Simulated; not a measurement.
**Nudged elastic band run: CH₅NSi**

Input:

```yaml
crystal:
  periodic: [false, false, false]
  atoms:
    - { symbol: C, position_ang: [-0.873524, 0.501923, -1.149021] }
    - { symbol: "N", position_ang: [-0.809645, -0.225876, -0.117789] }
    - { symbol: Si, position_ang: [0.611713, -0.445939, 0.895621] }
    - { symbol: H, position_ang: [-1.814858, 0.58042, -1.72658] }
    - { symbol: H, position_ang: [-0.027821, 1.103551, -1.552771] }
    - { symbol: H, position_ang: [0.263759, -0.006844, 2.27465] }
    - { symbol: H, position_ang: [1.798925, 0.3325, 0.408669] }
    - { symbol: H, position_ang: [0.94355, -1.896834, 0.911522] }
basis:
  gaussian: { orbitals: def2-SVP }
hamiltonian:
  xc: b3lyp
  dispersion: d4
neb:
  order_check: false
  images: 5
  f_tol: 0.05
  max_iterations: 60
  final_atoms:
    - { symbol: C, position_ang: [-0.87371119, 0.50223, -1.14894053] }
    - { symbol: "N", position_ang: [-0.80911713, -0.2262275, -0.11829023] }
    - { symbol: Si, position_ang: [0.61169895, -0.44602371, 0.89558962] }
    - { symbol: H, position_ang: [-0.02848755, 1.10460476, -1.55258467] }
    - { symbol: H, position_ang: [-1.81485131, 0.57957384, -1.72713369] }
    - { symbol: H, position_ang: [0.2633945, -0.0070284, 2.27461129] }
    - { symbol: H, position_ang: [1.79896591, 0.33256627, 0.40898929] }
    - { symbol: H, position_ang: [0.94420681, -1.89679425, 0.91205991] }
  initial_path:
    images:
      - { positions_ang: [[-0.873524, 0.501923, -1.149021], [-0.809645, -0.225876, -0.117789], [0.611713, -0.445939, 0.895621], [-1.814858, 0.58042, -1.72658], [-0.027821, 1.103551, -1.552771], [0.263759, -0.006844, 2.27465], [1.798925, 0.3325, 0.408669], [0.94355, -1.896834, 0.911522]] }
      - { positions_ang: [[-0.83475896, 0.48510405, -1.13441167], [-0.67468917, -0.36191531, -0.29055687], [0.59430948, -0.47350298, 0.85419274], [-1.77602525, 0.69531715, -1.41557794], [-0.09584421, 1.10822884, -1.64502064], [0.11079969, 0.05586857, 2.13082856], [1.80199628, 0.3196378, 0.42856841], [0.96631114, -1.88583713, 1.01627843]] }
      - { positions_ang: [[-0.79599392, 0.4682851, -1.11980235], [-0.53973335, -0.49795461, -0.46332475], [0.57690597, -0.50106695, 0.81276449], [-1.73719249, 0.8102143, -1.10457589], [-0.16386742, 1.11290668, -1.73727029], [-0.04215962, 0.11858113, 1.98700712], [1.80506755, 0.3067756, 0.44846781], [0.98907227, -1.87484025, 1.12103485]] }
      - { positions_ang: [[-0.75722887, 0.45146616, -1.10519302], [-0.40477752, -0.63399392, -0.63609262], [0.55950245, -0.52863093, 0.77133623], [-1.69835974, 0.92511145, -0.79357383], [-0.23189063, 1.11758452, -1.82951993], [-0.19511893, 0.1812937, 1.84318568], [1.80813883, 0.29391341, 0.46836722], [1.01183341, -1.86384338, 1.22579128]] }
      - { positions_ang: [[-0.79605631, 0.46838744, -1.11977553], [-0.53955739, -0.49807178, -0.46349182], [0.57690129, -0.50109519, 0.81275403], [-1.14173567, 0.98494256, -1.04657744], [-0.75954419, 0.93824762, -1.79539118], [-0.04228112, 0.11851966, 1.98699422], [1.80508119, 0.30679769, 0.44857457], [0.98929121, -1.874827, 1.12121416]] }
      - { positions_ang: [[-0.83488375, 0.48530872, -1.13435803], [-0.67433726, -0.36214964, -0.29089103], [0.59430012, -0.47355945, 0.85417183], [-0.58511161, 1.04477366, -1.29958106], [-1.28719775, 0.75891073, -1.76126243], [0.11055669, 0.05574563, 2.13080275], [1.80202355, 0.31968198, 0.42878193], [0.96674901, -1.88581062, 1.01663703]] }
      - { positions_ang: [[-0.87371119, 0.50223, -1.14894053], [-0.80911713, -0.2262275, -0.11829023], [0.61169895, -0.44602371, 0.89558962], [-0.02848755, 1.10460476, -1.55258467], [-1.81485131, 0.57957384, -1.72713369], [0.2633945, -0.0070284, 2.27461129], [1.79896591, 0.33256627, 0.40898929], [0.94420681, -1.89679425, 0.91205991]] }
```

Command:

```bash
$ dft run input.yaml --threads 1 --pin off --max-ram 2048MiB --backend cpu --events-out ev --progress --plain --runs-dir out
```

Output, in part (warnings, iteration lines, the closing report on the highest movable image, with atoms numbered from 0):

```
NEB end point (image 0): max|allowed force component| = 5.600e-3 eV/Å (the criterion of neb.relax_end_points is 1.000e-2)
NEB end point (image 6): max|allowed force component| = 5.492e-3 eV/Å (the criterion of neb.relax_end_points is 1.000e-2)
NEB iter   1: max|band force component| = 6.432e1 eV/Å  barrier→ = 17.5816 eV  barrier← = 17.5816 eV  Δτ_max = 0.1989 Å  (166 SCF iters)
NEB iter   2: max|band force component| = 1.658e1 eV/Å  barrier→ = 5.8471 eV  barrier← = 5.8471 eV  Δτ_max = 0.1964 Å  (140 SCF iters)
NEB iter   3: max|band force component| = 8.113e0 eV/Å  barrier→ = 3.2581 eV  barrier← = 3.2581 eV  Δτ_max = 0.1923 Å  (143 SCF iters)
NEB iter   4: max|band force component| = 4.080e0 eV/Å  barrier→ = 1.4814 eV  barrier← = 1.4814 eV  Δτ_max = 0.2000 Å  (138 SCF iters)
NEB iter   5: max|band force component| = 2.177e0 eV/Å  barrier→ = 0.7244 eV  barrier← = 0.7244 eV  Δτ_max = 0.1944 Å  (135 SCF iters)
NEB iter   6: max|band force component| = 3.116e0 eV/Å  barrier→ = 0.5231 eV  barrier← = 0.5231 eV  Δτ_max = 0.1023 Å  (134 SCF iters)
NEB iter   7: max|band force component| = 1.451e0 eV/Å  barrier→ = 0.4245 eV  barrier← = 0.4245 eV  Δτ_max = 0.1925 Å  (135 SCF iters)
NEB iter   8: max|band force component| = 2.695e0 eV/Å  barrier→ = 0.3639 eV  barrier← = 0.3639 eV  Δτ_max = 0.0888 Å  (133 SCF iters)
NEB iter   9: max|band force component| = 1.018e0 eV/Å  barrier→ = 0.3279 eV  barrier← = 0.3279 eV  Δτ_max = 0.1540 Å  (119 SCF iters)
NEB iter  10: max|band force component| = 5.318e-1 eV/Å  barrier→ = 0.2773 eV  barrier← = 0.2773 eV  Δτ_max = 0.1912 Å  (122 SCF iters)
NEB iter  11: max|band force component| = 2.730e0 eV/Å  barrier→ = 0.6288 eV  barrier← = 0.6288 eV  Δτ_max = 0.0972 Å  (132 SCF iters)
NEB iter  12: max|band force component| = 1.838e0 eV/Å  barrier→ = 0.3435 eV  barrier← = 0.3435 eV  Δτ_max = 0.0964 Å  (124 SCF iters)
NEB iter  13: max|band force component| = 9.525e-1 eV/Å  barrier→ = 0.3190 eV  barrier← = 0.3190 eV  Δτ_max = 0.0918 Å  (129 SCF iters)
NEB iter  14: max|band force component| = 1.665e0 eV/Å  barrier→ = 0.4221 eV  barrier← = 0.4221 eV  Δτ_max = 0.0498 Å  (122 SCF iters)
NEB iter  15: max|band force component| = 6.012e-1 eV/Å  barrier→ = 0.2744 eV  barrier← = 0.2744 eV  Δτ_max = 0.0622 Å  (121 SCF iters)
NEB iter  16: max|band force component| = 2.094e-1 eV/Å  barrier→ = 0.2361 eV  barrier← = 0.2361 eV  CI = image 2  Δτ_max = 0.0966 Å  (122 SCF iters)
NEB iter  17: max|band force component| = 4.069e-1 eV/Å  barrier→ = 0.2684 eV  barrier← = 0.2684 eV  CI = image 2  Δτ_max = 0.0475 Å  (123 SCF iters)
NEB iter  18: max|band force component| = 2.360e-1 eV/Å  barrier→ = 0.2751 eV  barrier← = 0.2751 eV  CI = image 2  Δτ_max = 0.0316 Å  (120 SCF iters)
NEB iter  19: max|band force component| = 1.817e-1 eV/Å  barrier→ = 0.2786 eV  barrier← = 0.2786 eV  CI = image 2  Δτ_max = 0.0363 Å  (116 SCF iters)
NEB iter  20: max|band force component| = 5.562e-1 eV/Å  barrier→ = 0.2868 eV  barrier← = 0.2868 eV  CI = image 2  Δτ_max = 0.0183 Å  (118 SCF iters)
NEB iter  21: max|band force component| = 2.594e-1 eV/Å  barrier→ = 0.2792 eV  barrier← = 0.2792 eV  CI = image 2  Δτ_max = 0.0364 Å  (115 SCF iters)
NEB iter  22: max|band force component| = 1.017e-1 eV/Å  barrier→ = 0.2793 eV  barrier← = 0.2793 eV  CI = image 2  Δτ_max = 0.0336 Å  (116 SCF iters)
NEB iter  23: max|band force component| = 1.105e-1 eV/Å  barrier→ = 0.2823 eV  barrier← = 0.2823 eV  CI = image 2  Δτ_max = 0.0155 Å  (118 SCF iters)
NEB iter  24: max|band force component| = 7.820e-2 eV/Å  barrier→ = 0.2822 eV  barrier← = 0.2822 eV  CI = image 2  Δτ_max = 0.0061 Å  (119 SCF iters)
NEB iter  25: max|band force component| = 3.846e-2 eV/Å  barrier→ = 0.2818 eV  barrier← = 0.2818 eV  CI = image 2  Δτ_max = 0.0000 Å  (215 SCF iters)
Total energy: -10481.58279026 eV, -385.1910628702 hartree
Atom 0 at    -0.883585     0.556804    -1.303085 Å, force     0.026575     0.034278    -0.025970 eV/Å
Atom 1 at    -0.239118     0.157444    -0.313669 Å, force    -0.012818    -0.036883    -0.030329 eV/Å
Atom 2 at     0.686089    -0.418953     0.991088 Å, force     0.017653     0.005915     0.015192 eV/Å
Atom 3 at    -1.968647     0.807736    -1.260184 Å, force    -0.007563    -0.005653     0.002455 eV/Å
Atom 4 at    -0.426638     0.697544    -2.311807 Å, force    -0.015600    -0.002642     0.036341 eV/Å
Atom 5 at     0.069025    -0.166405     2.330991 Å, force    -0.000569     0.004239    -0.001502 eV/Å
Atom 6 at     2.046612     0.202059     1.011942 Å, force    -0.007229    -0.006358     0.000173 eV/Å
Atom 7 at     0.808361    -1.893328     0.799025 Å, force    -0.000448     0.007105     0.003641 eV/Å
Dipole moment:    -0.110690     0.069267    -0.190175 e Å
```

The run converged. The profile has 2 maxima (images 2, 5) with wells between them (image 4): this band takes more than one step, which may be the mechanism or a detour left from its start path. A vibrational analysis at the climbing image gives one clearly imaginary mode, 229i cm⁻¹: a first-order saddle point.

Final band (atoms are numbered from 1 in the order of the input):

```
image  path coordinate (Å)  energy (eV)  angle C1–N2–Si3 (°)
    0                 0.00        0.000                  126
    1                 0.80        0.100                  142
    2                 1.60        0.282                  178
    3                 2.59        0.050                  138
    4                 3.58        0.045                  126
    5                 4.57        0.071                  126
    6                 5.56        0.000                  126
```

The run took 4 min on 1 CPU thread of a shared host.
